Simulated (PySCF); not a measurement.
Gas-phase reaction: CH3CHO (ethanal) + C3H4 (allene) = C4H8 (1-butene) + CO

Energies from PySCF (xtb for GFN2), thermal terms from the rigid-rotor harmonic-oscillator model, ideal gas at 1 bar. 'Table' is the NASA 1993 thermochemical table (part measured, part estimated). † marks an energy on the PBE0/def2-TZVP geometry and frequencies; other levels use their own. CCSD(T) freezes the core. All species are closed-shell singlets. B3LYP is the form with VWN-RPA correlation. CCSD(T) isn't extrapolated to the basis-set limit.

Levels: a) ωB97X-V/def2-TZVP†; b) CCSD(T)/def2-SVP†; c) PBE/def2-SVP; d) GFN2-xTB; e) B3LYP/def2-TZVP†.

Question: Order the levels by the distance of their ΔH°(298 K) from the table for this reaction, closest first.

Answer: a (+6 kJ), b (-19 kJ), e (+37 kJ), c (+48 kJ), d (+159 kJ)

The table gives -136 kJ. The order holds for this reaction alone, and for the 1993 entries, some of which have been revised since.
